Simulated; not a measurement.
MgSiN2 (Pna2₁, No. 33), treated with r²SCAN (plane waves, PAW).

Numerical settings: plane-wave cutoff 560 eV, 6×6×8 k mesh (along the axes of the cell as run), Fermi–Dirac smearing 0.01 eV, scalar-relativistic PAW data made under PBE.

Cell (relaxed at this level):

Space group Pna2₁ (No. 33); a = 5.2728 Å, b = 6.4546 Å, c = 4.9862 Å, α = 90.00°, β = 90.00°, γ = 90.00°

```tsv
atom	site	symmetry	x	y	z
Mg	4a	1	0.4153	0.1228	0.4878
Si	4a	1	0.0701	0.1254	0.0002
N	4a	1	0.1095	0.6558	0.4108
N	4a	1	0.0483	0.0952	0.3471
```

Give the computed band gap.


band gap: 4.75 eV (on the SCF k mesh)

The computed numbers hold no vibrational or temperature effects.

The program is an electronic-structure code.
